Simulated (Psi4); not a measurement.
**BH2F (SMILES BF) at MN15/6-311+G(d,p)**

Aim: the vertical singlet–triplet gap of BH2F at MN15/6-311+G**, from 2 runs. 

The results are computed with Psi4 1.11.

4 further runs of the same task are left out: 4 set aside as unsound or not needed. Runs told in other sessions of the task aren't counted.

**1. Starting point**

BH2F: 4 atoms, total charge 0, spin state singlet. SMILES: `BF`. The shape is that of a PBE0-D4/def2-TZVP optimisation.

Bond lengths: B1–F2 1.317 Å, B1–H3 1.197 Å, B1–H4 1.198 Å. Angles: F2–B1–H3 117.8°, F2–B1–H4 117.8°, H3–B1–H4 124.4°.

**2. The energy at MN15/6-311+G(d,p)**

File bfh2.inp:

```
memory 1600 MB

molecule m {
  0 1
  B     -0.027300    -0.004000    -0.030800
  F      1.061200    -0.296700     0.649900
  H     -1.012500    -0.649100     0.186200
  H      0.034200     0.889600    -0.825600
  units angstrom
  symmetry c1
}

set basis 6-311+G**
set puream true
set scf_type pk
set dft_radial_points 99
set dft_spherical_points 590

result, w = energy('mn15', return_wfn=True)
```

The run is started by

```console
$ psi4 bfh2.inp bfh2.out -n 1
```

bfh2.out, shortened:

```text
[...]
  Running in c1 symmetry.
[...]
  Nuclear repulsion =   27.175758468175218
[...]
  Multiplicity = 1
[...]
  Nalpha       = 8
  Nbeta        = 8
[...]
    Number of basis functions: 56
[...]
   @RKS iter   1:  -125.79693414933524   -5.57944e-01   6.94555e-03 ADIIS/DIIS
[...]
   @RKS iter   7:  -125.84779998952389   -5.90563e-09   3.39896e-07 DIIS
[...]
    Orbital Energies [Eh]
    ---------------------
    Doubly Occupied:
       1A    -24.284041     2A     -6.759181     3A     -1.265042
       4A     -0.625283     5A     -0.543354     6A     -0.527617
       7A     -0.497659     8A     -0.372843
[...]
  @RKS Final Energy:  -125.84779998952389
   => Energetics <=
    Nuclear Repulsion Energy =             27.1757584681752178
    One-Electron Energy =                -227.2274217877401838
    Two-Electron Energy =                  82.9252944540405537
    DFT Exchange-Correlation Energy =      -8.7214311239994746
    Empirical Dispersion Energy =           0.0000000000000000
    VV10 Nonlocal Energy =                  0.0000000000000000
    Total Energy =                       -125.8477999895238924
[...]
 Multipole Moments:
 ------------------------------------------------------------------------------------
     Multipole            Electronic (a.u.)      Nuclear  (a.u.)        Total (a.u.)
 ------------------------------------------------------------------------------------
 L = 1.  Multiply by 2.5417464519 to convert [e a0] to [Debye]
 Dipole X            :          1.6244969           -1.8791707           -0.2546738
 Dipole Y            :         -0.4370108            0.5054210            0.0684102
 Dipole Z            :          1.0161198           -1.1752995           -0.1591797
 Magnitude           :                                                    0.3080209
[...]
```

Wall time 9.6 s (1 thread of Intel Xeon Platinum 8259CL at 2.50GHz (Skylake/Cascade Lake), shared host); peak memory 1.1 GiB.

**3. The triplet at the same level**

File input.inp:

```
memory 1600 mb

molecule mol {
  0 3
  B     -0.027300    -0.004000    -0.030800
  F      1.061200    -0.296700     0.649900
  H     -1.012500    -0.649100     0.186200
  H      0.034200     0.889600    -0.825600
  symmetry c1
}

set {
  basis 6-311+G**
  reference uks
  puream true
  scf_type pk
  dft_radial_points 99
  dft_spherical_points 590
  maxiter 100
}

result, w = energy("mn15", return_wfn=True)
```

The run is started by

```console
$ psi4 input.inp input.out -n 1
```

input.out, shortened:

```text
[...]
  Running in c1 symmetry.
[...]
  Nuclear repulsion =   27.175758468175218
[...]
  Multiplicity = 3
[...]
  Nalpha       = 9
  Nbeta        = 7
[...]
    Number of basis functions: 56
[...]
   @UKS iter   1:  -125.59067467243023   -3.51684e-01   6.15243e-03 DIIS/ADIIS
[...]
   @UKS iter   8:  -125.64058886504873   -1.81795e-08   4.86606e-07 DIIS
[...]
   @S^2 Observed:                2.002457433E+00
[...]
    Orbital Energies [Eh]
    ---------------------
    Alpha Occupied:
       1A    -24.315840     2A     -6.739682     3A     -1.288152
       4A     -0.653339     5A     -0.584653     6A     -0.554750
       7A     -0.548500     8A     -0.436935     9A     -0.174704
    Alpha Virtual:
      10A      0.043418    11A      0.060200    12A      0.070696
      13A      0.079954    14A      0.123693    15A      0.181865
      16A      0.195257    17A      0.298813    18A      0.307484
      19A      0.317851    20A      0.352668    21A      0.383532
      22A      0.406031    23A      0.461451    24A      0.503361
      25A      0.525957    26A      0.550017    27A      0.696239
[...]
  @UKS Final Energy:  -125.64058886504873
   => Energetics <=
    Nuclear Repulsion Energy =             27.1757584681752178
    One-Electron Energy =                -226.8068411007252507
    Two-Electron Energy =                  82.6704303475930828
    DFT Exchange-Correlation Energy =      -8.6799365800917734
    Empirical Dispersion Energy =           0.0000000000000000
    VV10 Nonlocal Energy =                  0.0000000000000000
    Total Energy =                       -125.6405888650487270
  UHF NO Occupations:
  HONO-2 :    7  A 1.9994448
  HONO-1 :    8  A 1.0000000
[...]
 Multipole Moments:
 ------------------------------------------------------------------------------------
     Multipole            Electronic (a.u.)      Nuclear  (a.u.)        Total (a.u.)
 ------------------------------------------------------------------------------------
 L = 1.  Multiply by 2.5417464519 to convert [e a0] to [Debye]
 Dipole X            :          1.6006834           -1.8791707           -0.2784873
 Dipole Y            :         -0.4304321            0.5054210            0.0749889
 Dipole Z            :          1.0010161           -1.1752995           -0.1742834
 Magnitude           :                                                    0.3369766
[...]
```

It took 16 s on 1 thread of Intel Xeon Platinum 8259CL at 2.50GHz (Skylake/Cascade Lake), shared host; peak memory 1.1 GiB.

**4. Outcome**

At MN15/6-311+G**:

| quantity | value |
| --- | --- |
| singlet: total energy | -125.84780 Eh |
| singlet: dipole moment | 0.78 D |
| singlet: HOMO energy | -10.15 eV |
| singlet: LUMO energy | -0.75 eV |
| singlet: HOMO–LUMO gap | 9.40 eV |
| triplet: total energy | -125.64059 Eh |
| triplet: dipole moment | 0.86 D |
| triplet: HOMO energy (highest over α and β) | -4.75 eV |
| triplet: ⟨S²⟩ | 2.002 |
| vertical energy of the triplet above the singlet | 5.639 eV |

At this shape the triplet lies 5.64 eV (130 kcal/mol) above the singlet.
